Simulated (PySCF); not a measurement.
A species of formula C5H7F has this rotational fingerprint, computed with PBE0/def2-SVPD in PySCF (dipole) on a GFN2-xTB geometry, gas phase:

```
Rotational constants : A = 9396, B = 2348, C = 2113 MHz
Dipole components    : |μa| = 1.72 D, |μb| = 0.21 D, |μc| = 0.37 D
Inertial defect      : -29.85 u·Å²
κ                    : -0.94
```

**Question.** Which structure is it? (One computed conformer of each.)
A. `[F:1][C@H:2]1[CH:3]=[CH:4][CH2:5][CH2:6]1` with F1–C2–C3–C4 128°, C3–C4–C5–C6 -9°, C4–C5–C6–C2 13°, F1–C2–C6–C5 -133°
B. `[CH3:1][C@H:2]([F:3])[C:4]1=[CH:5][CH2:6]1` with C1–C2–C4–C5 -8°
C. `[CH2:1]=[CH:2]/[CH:3]=[C:4](\[CH3:5])[F:6]` with C1–C2–C3–C4 180°
D. `C[C@H]1C=C(F)C1`
E. `C[C@@H]1C=C[C@H]1F`
F. `[CH2:1]=[CH:2][CH2:3]/[CH:4]=[CH:5]/[F:6]` with C1–C2–C3–C4 117°, C2–C3–C4–C5 -116°

**Answer.** D. It is C[C@H]1C=C(F)C1, a near-prolate asymmetric top. The candidates at the same level (rigid rotor, commonest isotopes):

| SMILES | A (MHz) | B (MHz) | C (MHz) | μa (D) | μb (D) | μc (D) | Δ (u·Å²) | point group | rotor |
| --- | --- | --- | --- | --- | --- | --- | --- | --- | --- |
| C[C@@H]1C=C[C@H]1F | 5526 | 3359 | 2376 | 1.75 | 0.82 | 0.51 | -29.22 | C1 | asymmetric top |
| C=CC/C=C/F | 10740 | 1472 | 1411 | 1.43 | 0.51 | 0.58 | -32.28 | C1 | near-prolate asymmetric top |
| C[C@H]1C=C(F)C1 | 9396 | 2348 | 2113 | 1.72 | 0.21 | 0.37 | -29.85 | – | near-prolate asymmetric top |
| F[C@H]1C=CCC1 | 6850 | 3311 | 2455 | 2.04 | 0.22 | 0.80 | -20.58 | C1 | asymmetric top |
| C=C/C=C(\C)F | 8342 | 1945 | 1593 | 0.49 | 1.47 | 0.00 | -3.12 | Cs | asymmetric top |
| C[C@H](F)C1=CC1 | 6521 | 2646 | 2034 | 0.33 | 1.99 | 0.73 | -20.01 | C1 | asymmetric top |

`F[C@H]1C=CCC1` has B 41 % too high; `C=C/C=C(\C)F` has C 25 % too low; `C[C@H](F)C1=CC1` has A 31 % too low; `C[C@@H]1C=C[C@H]1F` has B 43 % too high; `C=CC/C=C/F` has B 37 % too low. No structure here is proved a minimum.

Time and hardware: 6 timed runs behind this (TDDFT PBE0/def2-SVPD; inputs of 13 atoms) needed 19 to 48 s of wall time each (median 26 s), on one thread of various AMD EPYC and Arm Neoverse processors (where recorded). Some hosts were shared with other jobs, which can slow a run.
